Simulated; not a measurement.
Input:

Input:
```yaml
crystal:
  periodic: [false, false, false]
  atoms:
    - {symbol: C, position_ang: [0.00475777, 1.17087239, -0.20055261]}
    - {symbol: O, position_ang: [0.00676578, 0.00281714, 0.58815258]}
    - {symbol: C, position_ang: [-0.00924088, -1.17273907, -0.18916610]}
    - {symbol: H, position_ang: [0.01767393, 2.02306383, 0.47733101]}
    - {symbol: H, position_ang: [0.88820494, 1.21755678, -0.85148048]}
    - {symbol: H, position_ang: [-0.89276548, 1.22829401, -0.83104462]}
    - {symbol: H, position_ang: [-0.00646616, -2.01839712, 0.49696657]}
    - {symbol: H, position_ang: [-0.90742261, -1.22555867, -0.81912250]}
    - {symbol: H, position_ang: [0.87354780, -1.23629589, -0.83955836]}
basis:
  gaussian:
    orbitals: def2-TZVP
hamiltonian:
  xc: {name: PBE0}
relax: {f_tol: 0.003, max_steps: 100}
```

Task: Predict the final energy.

Result: -154.90307 Eh (PBE0/def2-TZVP). The basis has 129 functions. The run takes around 25 core-seconds (rough).
